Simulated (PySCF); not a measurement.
Spectra and structures to be paired. Theory: PySCF, TDDFT wB97X-D/def2-SVPD, vertical, gas phase, core orbitals frozen in the response. Geometries: PBE0-D3(BJ)/def2-SVP; one conformer of each isolated species. Triplets are in the Tamm–Dancoff approximation. Relativistic effects are left out although some hold elements past zinc.

A. `C#[C][GeH3]` (C2H4Ge)
B. `C#P` (CHP)
C. `C#C/C=C/OC` (C5H6O)
D. `c1c(C)cco1` (C5H6O)
E. `C=CC(=C)C=O` (C5H6O)

Lowest singlet levels (six at most, fewer where fewer were computed) with oscillator strengths:

1. 6.26 eV (f 0.150); 6.69 eV (f 0.000); 6.90 eV (f 0.007); 7.30 eV (f 0.014); 7.64 eV (f 0.034); 7.94 eV (f 0.004); T1 4.16 eV
2. 4.45 eV (f 0.000); 4.83 eV (f 0.000 summed over 2 states); 7.45 eV (f 0.034 summed over 2 states); 7.99 eV (f 0.552); 8.09 eV (f 0.279 summed over 2 states); 8.87 eV (f 0.070 summed over 2 states); T1 3.46 eV
3. 5.56 eV (f 0.360); 5.75 eV (f 0.000); 5.94 eV (f 0.000); 6.53 eV (f 0.002); 7.04 eV (f 0.004); 7.29 eV (f 0.048); T1 3.55 eV
4. 3.69 eV (f 0.000); 4.92 eV (f 0.152); 6.08 eV (f 0.004); 6.21 eV (f 0.435); 6.90 eV (f 0.110); 7.20 eV (f 0.000); T1 2.91 eV
5. 6.18 eV (f 0.000); 6.43 eV (f 0.002 summed over 2 states); 7.78 eV (f 0.005 summed over 2 states); 8.44 eV (f 0.027 summed over 2 states); 8.70 eV (f 0.719); 8.87 eV (f 0.187 summed over 2 states); T1 5.11 eV

Question: Match each spectrum to its molecule.

Answer: 1 = D, 2 = B, 3 = C, 4 = E, 5 = A.
- A: S1 at 6.18 eV, HOMO-1/HOMO→LUMO+1/LUMO+2 (≥86%); Löwdin shares by element: HOMO (one of a set within 0.03 eV) carbon 80%, germanium 8%, hydrogen 4% or more; LUMO germanium 59%, hydrogen 26% or more (atoms not listed hold the other 15%); HOMO -10.04 and LUMO 1.73 eV; point group C3v, 1 of its 10 listed states under f = 0.0005.
- B: S1 at 4.45 eV, HOMO-1/HOMO→LUMO/LUMO+1 (99%); Löwdin shares by element: HOMO (one of a set within 0.03 eV) carbon 50%, phosphorus 45%, hydrogen 6%; LUMO (one of a set within 0.03 eV) phosphorus 56%, carbon 40%, hydrogen 4%; HOMO -9.97 and LUMO 0.44 eV; point group C∞v, 3 of its 10 listed states under f = 0.0005.
- C: S1 at 5.56 eV, HOMO→LUMO (87%); Löwdin shares by element: HOMO carbon 78% or more (atoms not listed hold the other 22%); LUMO carbon 77% or more (atoms not listed hold the other 23%); HOMO -8.15 and LUMO 1.38 eV; point group Cs, 2 of its 6 listed states under f = 0.0005.
- D: S1 at 6.26 eV, HOMO→LUMO (96%); Löwdin shares by element: HOMO carbon 82% or more (atoms not listed hold the other 18%); LUMO carbon 54% or more, oxygen 19% (atoms not listed hold the other 26%); HOMO -8.33 and LUMO 2.12 eV; point group Cs, 1 of its 6 listed states under f = 0.0005.
- E: S1 at 3.69 eV, HOMO-1→LUMO (86%), HOMO-1→LUMO+1 (11%); Löwdin shares by element: HOMO carbon 85% or more; LUMO carbon 63% or more, oxygen 15% (atoms not listed hold the other 22%); HOMO -9.08 and LUMO -0.36 eV.
A and D have S1 within 0.09 eV of each other; their strongest listed levels stand at 8.70 eV (f 0.719) and 6.26 eV (f 0.150).

A slash joins orbitals within 0.01 eV of each other, whose weights are summed (≥ marks a lower bound).

Run times: 5 timed runs behind this (TDDFT wB97X-D/def2-SVPD; inputs of 3 to 12 atoms) needed 2.4 to 96 s of wall time each (median 36 s), on one thread (processor not recorded).
